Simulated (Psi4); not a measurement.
# CH3S− (SMILES C[S-]) at wB97X/cc-pVDZ-F12

What is the vertical ionisation energy of CH3S− at wB97X/cc-pVDZ-F12? 

The results are computed with Psi4 1.11.

4 further runs of the same task are left out: 1 that didn't finish, 3 set aside as unsound or not needed.

### Step 1. The system as given

CH3S−: 5 atoms, total charge -1, spin state singlet. SMILES: `C[S-]`. Geometry: relaxed at GFN2-xTB.

Bond lengths: C1–S2 1.805 Å, C1–H3 1.097 Å, C1–H4 1.096 Å, C1–H5 1.097 Å. Angles: S2–C1–H3 110.5°, S2–C1–H4 110.5°, S2–C1–H5 110.5°, H3–C1–H4 108.4°, H3–C1–H5 108.4°, H4–C1–H5 108.4°.

### Step 2. The energy at wB97X/cc-pVDZ-F12

ch3s.in

```
memory 1.6 GB

molecule {
  -1 1
  C     -0.112660     0.025830     0.060890
  S      1.442490    -0.332230    -0.782910
  H     -0.264190    -0.667200     0.897190
  H     -0.956990    -0.075470    -0.630950
  H     -0.108640     1.049080     0.455770
}

set basis cc-pVDZ-F12
set scf_type pk

E, wfn = energy('wb97x', return_wfn=True)
print_variables()
```

The run is started by

```
$ psi4 -i ch3s.in -o ch3s.out -n 1
```

ch3s.out:

```text
[...]
  Running in c1 symmetry.
[...]
  Nuclear repulsion =   48.224387906785402
[...]
  Multiplicity = 1
[...]
  Nalpha       = 13
  Nbeta        = 13
[...]
    Number of basis functions: 96
[...]
   @RKS iter   1:  -437.95750110398444   -4.61035e-01   6.14155e-03 DIIS/ADIIS
[...]
   @RKS iter   8:  -438.13944110632644   -3.10513e-07   9.69140e-07 DIIS
[...]
    Orbital Energies [Eh]
    ---------------------
    Doubly Occupied:
       1A    -88.537544     2A    -10.078092     3A     -7.732656
       4A     -5.695624     5A     -5.686792     6A     -5.686792
       7A     -0.663293     8A     -0.488907     9A     -0.328021
      10A     -0.327848    11A     -0.214030    12A     -0.072352
      13A     -0.072342
[...]
  @RKS Final Energy:  -438.13944110632644
   => Energetics <=
    Nuclear Repulsion Energy =             48.2243879067854024
    One-Electron Energy =                -705.3267487989337496
    Two-Electron Energy =                 242.9896919827659190
    DFT Exchange-Correlation Energy =     -24.0267721969440835
    Empirical Dispersion Energy =           0.0000000000000000
    VV10 Nonlocal Energy =                  0.0000000000000000
    Total Energy =                       -438.1394411063265011
[...]
 Multipole Moments:
 ------------------------------------------------------------------------------------
     Multipole            Electronic (a.u.)      Nuclear  (a.u.)        Total (a.u.)
 ------------------------------------------------------------------------------------
 L = 1.  Multiply by 2.5417464519 to convert [e a0] to [Debye]
 Dipole X            :          2.7687938           -3.8318518           -1.0630579
 Dipole Y            :         -0.6380334            0.8827397            0.2447063
 Dipole Z            :         -1.5034052            2.0801398            0.5767346
 Magnitude           :                                                    1.2339352
[...]
```

Run time: 11 s. Hardware: 1 thread of Intel Xeon Platinum 8488C (Sapphire Rapids), shared host; peak memory 0.92 GiB.

### Step 3. Doublet neutral CH3S, same level

calc.py

```python
import psi4

psi4.set_memory('1600 MB')
psi4.set_num_threads(1)
psi4.set_output_file('output.dat', False)

m = psi4.geometry("""
0 2
C     -0.112660     0.025830     0.060890
S      1.442490    -0.332230    -0.782910
H     -0.264190    -0.667200     0.897190
H     -0.956990    -0.075470    -0.630950
H     -0.108640     1.049080     0.455770
""")

psi4.set_options({
    'reference': 'uks',
    'scf_type': 'pk',
})

e = psi4.energy('wb97x/cc-pVDZ-F12', molecule=m)
print(f'wb97x/cc-pVDZ-F12 energy: {e:.10f} Eh')
```

The run is started by

```
$ python calc.py
```

output.dat:

```text
[...]
  Running in c1 symmetry.
[...]
  Nuclear repulsion =   48.224387906785402
[...]
  Multiplicity = 2
[...]
  Nalpha       = 13
  Nbeta        = 12
[...]
    Number of basis functions: 96
[...]
   @UKS iter   1:  -437.99393299125234   -4.97467e-01   4.51535e-03 DIIS/ADIIS
[...]
   @UKS iter   8:  -438.07338508491910   -2.33448e-07   6.81083e-07 DIIS
[...]
   @S^2 Observed:                7.543466122E-01
[...]
    Orbital Energies [Eh]
    ---------------------
    Alpha Occupied:
       1A    -88.848520     2A    -10.297180     3A     -8.041459
       4A     -6.008924     5A     -6.000562     6A     -5.990894
       7A     -0.915536     8A     -0.758234     9A     -0.555132
      10A     -0.544584    11A     -0.476286    12A     -0.389403
      13A     -0.346877
    Alpha Virtual:
      14A      0.063835    15A      0.076080    16A      0.093450
      17A      0.098455    18A      0.114520    19A      0.123430
      20A      0.130527    21A      0.166307    22A      0.200629
      23A      0.204164    24A      0.228049    25A      0.267045
[...]
  @UKS Final Energy:  -438.07338508491910
   => Energetics <=
    Nuclear Repulsion Energy =             48.2243879067854024
    One-Electron Energy =                -698.5824194622183541
    Two-Electron Energy =                 236.2105401788619474
    DFT Exchange-Correlation Energy =     -23.9258937083481023
    Empirical Dispersion Energy =           0.0000000000000000
    VV10 Nonlocal Energy =                  0.0000000000000000
    Total Energy =                       -438.0733850849190958
[...]
 Multipole Moments:
 ------------------------------------------------------------------------------------
     Multipole            Electronic (a.u.)      Nuclear  (a.u.)        Total (a.u.)
 ------------------------------------------------------------------------------------
 L = 1.  Multiply by 2.5417464519 to convert [e a0] to [Debye]
 Dipole X            :          3.2496403           -3.8318518           -0.5822114
 Dipole Y            :         -0.7414210            0.8827397            0.1413186
 Dipole Z            :         -1.7481250            2.0801398            0.3320149
 Magnitude           :                                                    0.6849635
[...]
```

On the terminal:

```text
wb97x/cc-pVDZ-F12 energy: -438.0733850849 Eh
```

It took 13 s on 1 thread of Intel Xeon Platinum 8488C (Sapphire Rapids), shared host; peak memory 0.92 GiB.

### Step 4. Outcome

Level: wB97X/cc-pVDZ-F12.

| quantity | value |
| --- | --- |
| singlet CH3S−: total energy | -438.13944 Eh |
| singlet CH3S−: HOMO energy | -1.97 eV |
| singlet CH3S−: LUMO energy | 5.28 eV |
| singlet CH3S−: HOMO–LUMO gap (to an unbound level, set by the basis) | 7.25 eV |
| doublet neutral CH3S: total energy | -438.07339 Eh |
| doublet neutral CH3S: dipole moment | 1.74 D |
| doublet neutral CH3S: HOMO energy (highest over α and β) | -9.02 eV |
| doublet neutral CH3S: LUMO energy (lowest over α and β) | -1.80 eV |
| doublet neutral CH3S: ⟨S²⟩ | 0.754 |
| vertical detachment energy (to the doublet neutral) | 1.797 eV |

In words: The vertical ionisation energy comes to 1.80 eV (173 kJ/mol). The negative HOMO energy of the first species, 1.97 eV, lies 0.17 eV above that difference.
